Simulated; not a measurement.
Input file:

```yaml
crystal:
  periodic: [false, false, false]
  atoms:
    - {symbol: C, position_ang: [0.000000, -0.628053, 1.379377]}
    - {symbol: Na, position_ang: [0.000000, 0.306909, -0.786622]}
    - {symbol: H, position_ang: [0.000000, 0.483753, 1.505021]}
basis:
  gaussian: {orbitals: pcseg-2}
magnetization: {spin_polarized: false}
correlation: {method: ccsd_t, electrons: outside_noble_gas, diis_vectors: 12}
scf: {omitted_lower_state_checks: [cluster_reference]}
```

```sh
$ dft run in.yaml --threads 1 --pin off --events-out ev --progress --plain --max-ram 2393MiB
```

The program prints:

```
these checks for a lower state are left out or cut short: cluster_reference
419 factors; integrals over basis functions are off by at most 1.0e-3 eV
mean field evaluation 1: about -5444.4571 eV, gradient 1.5e1 eV
mean field evaluation 2: about -5444.4649 eV, gradient 1.5e1 eV
mean field evaluation 4: about -5445.2555 eV, gradient 1.2e0 eV
mean field evaluation 8: about -5445.2671 eV, gradient 3.5e-3 eV
mean field evaluation 16: about -5444.4166 eV, gradient 1.5e-2 eV
mean field evaluation 32: about -5444.7498 eV, gradient 5.9e0 eV
mean field -5445.26711716 eV, -200.1098756208 hartree, gradient 1.3e-6 eV, S^2 0.000000; 6 other end points of the search recorded, 0 dependent functions left out; unrestricted orbitals would lower it
6 core orbitals not correlated: weight in the atoms' cores, before any rotation towards them, 1.000 or more for the frozen orbitals, at most 0.000 for the correlated occupied ones
reference -5445.26711716 eV, -200.1098756208 hartree; 3, 3 occupied and 54, 54 virtual orbitals, 419 factors
second order -3.92140145 eV of doubles, -0.00000000 eV of singles
cycle   1  -4.29134462 eV  change   -3.7e-1 eV  update   7.2e-2
cycle   2  -4.43719222 eV  change   -1.5e-1 eV  update   3.5e-2
cycle   3  -4.54072453 eV  change   -1.0e-1 eV  update   2.7e-2
cycle   4  -4.55547921 eV  change   -1.5e-2 eV  update   1.3e-2
cycle   5  -4.55586027 eV  change   -3.8e-4 eV  update   7.7e-3
cycle   6  -4.55766954 eV  change   -1.8e-3 eV  update   4.4e-3
cycle   7  -4.55800248 eV  change   -3.3e-4 eV  update   2.7e-3
cycle   8  -4.55913039 eV  change   -1.1e-3 eV  update   1.9e-3
cycle   9  -4.56024123 eV  change   -1.1e-3 eV  update   1.1e-3
cycle  10  -4.56021283 eV  change    2.8e-5 eV  update   5.5e-4
cycle  11  -4.56036385 eV  change   -1.5e-4 eV  update   2.0e-4
cycle  12  -4.56046487 eV  change   -1.0e-4 eV  update   9.3e-5
cycle  13  -4.56045765 eV  change    7.2e-6 eV  update   3.9e-5
cycle  14  -4.56044926 eV  change    8.4e-6 eV  update   1.2e-5
cycle  15  -4.56045025 eV  change   -9.8e-7 eV  update   5.2e-6
perturbative correction -0.19998408 eV, -0.0073492794 hartree
Total energy: -5450.02755148 eV, -200.2848183557 hartree
Checks for a lower state left out: cluster_reference
```

Ran on 1 thread of Intel Xeon, shared host: 0.84 s wall, 0.13 GiB peak host memory.
